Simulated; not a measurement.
**Reading a saddle point**

A first-order saddle point of CH$_{8}$OSi, closed shell, PBE0-D4/def2-TZVP, with one imaginary mode of 1303i cm⁻¹:

Si1  (-0.664, 0.754, -0.204)
C2  (0.524, -0.723, 0.924)
H3  (-1.629, 0.988, -1.334)
H4  (-1.664, 0.445, 0.869)
H5  (0.012, 2.018, 0.157)
H6  (0.715, -0.497, -0.481)
O7  (0.572, 0.100, -1.473)
H8  (-0.183, -1.507, 1.191)
H9  (1.516, -1.187, 0.809)
H10  (0.624, -0.031, 1.762)
H11  (0.178, -0.360, -2.222)
(Å)

Basis: def2-TZVPP and def2-QZVPP; cores frozen in the correlated methods. Extrapolation: Hartree–Fock as exp(−7.88 √X), correlation as X^−2.97.

(1) Which contacts change along the imaginary mode, and what lies on either side? (A judgement: the text doesn't fix the answer.)

(2) Which side is lower, and how far does the saddle lie above each? (Judge from chemistry; the value comes from the calculation.)

The T1 diagnostic stays at or below 0.012.

Results:

(1) The calculation gives: The step is CH₆Si ([CH3][SiH3]) + H₂O → SiH₄O ([OH][SiH3]) + CH₄, with the molecules in contact on both sides. Shortening one way: Si1–O7, C2–H6; lengthening the same way: Si1–C2, H6–O7.
| pair | one side (Å) | saddle (Å) | other side (Å) |
| --- | --- | --- | --- |
| Si1–O7 | 3.37 | 1.89 | 1.65 |
| C2–H6 | 3.71 | 1.44 | 1.09 |
| Si1–C2 | 1.87 | 2.20 | 3.84 |
| H6–O7 | 0.96 | 1.17 | 2.77 |

(2) Computed: The side with Si1–O7, C2–H6 short is lower by 0.877 eV; the saddle lies 3.064 eV above it and 2.187 eV above the other (CCSD(T) at an estimated basis limit (MP2 extrapolated from triple and quadruple zeta, plus CCSD(T) − MP2 in triple zeta); electronic energies).

Labels in which every atom is bracketed show which atoms are joined, not bond orders.

For scale, one of the runs: CCSD(T)/def2-TZVPP, 216 basis functions (an equivalent command: `dft run in.yaml --threads 4`). Hardware: 4 CPU threads, shared host. Wall time 43 s; peak host memory 3.2 GiB.
